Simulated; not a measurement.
Reaction (substitution at a C–C bond): `CC(N)=O` + NH₃ → `NC(N)=O` + CH₄

Computed with an electronic-structure code on PBE0-D4/def2-TZVP structures; ΔE is electronic, products minus reactants. CCSD(T)/CBS adds triple-zeta CCSD(T) − MP2 to the extrapolated MP2 energy (def2 sets, frozen cores). This one scheme is used for every species. DFT in def2-TZVPP. HSE06 is defined as in plane-wave codes. Each species was taken in one conformer, which may not be the lowest.

```tsv
level	ΔE (kJ/mol)
HSE06	-35.2
SCS-MP2/def2-QZVPP	-28.2
```

(1) What does CCSD(T)/CBS give? (Estimate.)

Largest T1 diagnostic among the species: 0.014.

Results:

(1) Computed: -26.8 kJ/mol. The listed levels differ from it by -8.4, -1.4 kJ/mol.

In def2-TZVPP, CCSD(T) changes the Hartree–Fock value by +10.8 kJ/mol (the triples alone add +0.9 kJ/mol) and MP2 changes it by +10.2 kJ/mol. At CCSD(T), def2-SVP lies −16.2 kJ/mol from the extrapolated value and def2-TZVPP −2.7 kJ/mol. Leaving LDA and LC-ωPBE aside and taking each functional with its dispersion term where it has one, the values, not all of them listed here, spread over 4.5 kJ/mol, from r2SCAN0-D4 to ωB97M-V. LDA lies −4.9 kJ/mol from PBE without D4.

CCSD(T)/CBS has its own doubt, a few kJ/mol and more with outer-core shells, so smaller differences from it don't rank the levels.

Wall-clock times of runs on species here (4 to 9 atoms): PBE0-D4/def2-TZVPP single point (4 runs), 0.25 to 1.5 s each; PBE0-D4/def2-TZVP vibrational analysis (4 runs), 1.7 to 54 s each. They ran on 2 to 4 threads of AMD EPYC 7R13 or Arm Neoverse V1 (where recorded). Some hosts were shared with other jobs. The program was a development build.
